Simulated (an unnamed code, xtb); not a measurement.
BFHSi+: which of two structures lies lower

We compare I, a singlet given by its coordinates, with II, a triplet given by its coordinates. Both are isolated ions in the gas phase, relaxed with B3LYP-D4/def2-TZVP.

I (Å):

```xyz
4

B     0.3095    0.8312    0.1776
F     0.6591    1.3819   -0.9487
Si   -1.8244    0.6228    0.4665
H     1.0967    0.4667    0.9931
```

Close contacts (Å): B1–F2 1.30, B1–Si3 2.16, B1–H4 1.19.

II (Å):

```
atom    x (Å)    y (Å)    z (Å)
   B  -0.5998  -1.0425  -1.9288
   F  -0.3274  -2.1697  -2.3729
  Si  -0.9825   0.5814  -0.9938
   H  -1.3214   1.8140  -1.7350
```

Close contacts (Å): B1–F2 1.24, B1–Si3 1.91, Si3–H4 1.48.

Task: Estimate E(II) − E(I) at the level CCSD(T)/def2-TZVPP.

Result: Calculated at CCSD(T)/def2-TZVPP: E(II) − E(I) = +47.0 kJ/mol, so structure I lies lower.

How the difference moves with the method:

```tsv
level	geometry	E(II) − E(I) (kJ/mol)	departure from the last row (kJ/mol)	job, with rough time for the two
B3LYP-D4/def2-TZVP	B3LYP-D4/def2-TZVP	+39.0	−8.0	optimisation, 1.7 min
HF/def2-TZVPP	B3LYP-D4/def2-TZVP	−4.7	−51.7	part of the CCSD(T) run
MP2/def2-TZVPP	B3LYP-D4/def2-TZVP	+33.6	−13.4	part of the CCSD(T) run
CCSD(T)/def2-TZVPP	B3LYP-D4/def2-TZVP	+47.0		single point, 78 s
```

HF/def2-TZVPP puts the two in the other order. The largest departure from CCSD(T)/def2-TZVPP is that of HF/def2-TZVPP, 51.7 kJ/mol. At CCSD(T)/def2-TZVPP a singlet with the links of II lies below this triplet. Levels run at GFN2-xTB geometries aren't shown.

With harmonic frequencies from B3LYP-D4/def2-TZVP (ideal gas, rigid rotor, one conformer each, 298.15 K, 1 atm): on the last row, ΔE + ΔZPE = +42.7, ΔH = +43.2, ΔG = +42.1 kJ/mol.

Open shells are spin-unrestricted. The correlated steps freeze 7 core orbitals. ΔG holds the spin degeneracy. Codes used: unnamed code; the last row on 1 thread of AMD EPYC (Zen 3) on a shared host.
